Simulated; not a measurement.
The input, for the program:

```yaml
crystal:
  periodic: [false, false, false]
  atoms:
    - {symbol: B, position_ang: [0.000000, 0.000000, 0.000000]}
    - {symbol: H, position_ang: [0.000000, 0.000000, 1.262771]}
basis:
  gaussian: {orbitals: "6-31++G**", point_charges: [{charge: -0.50, position_ang: [4.065, 0.147, 0.813]}]}
correlation: {active_space: {window: {electrons: 2, orbitals: 2}, places: [1, 2]}}
```

```sh
$ dft run in.yaml --threads 1 --pin off --events-out ev --progress --plain --max-ram 2393MiB
```

Problem. How does this run end?

Solution. Refused. The input was made wrong on purpose (two definitions of the active space), so the run isn't a sound calculation of what was asked.
```
Error: invalid value for `correlation.active_space`: name one of window, places and ras
```

Cost: the run behind this (2 atoms in its input) lasted 0.03 s of wall time on one thread of Arm Neoverse V2. The host was shared with other jobs. The program was a development build.
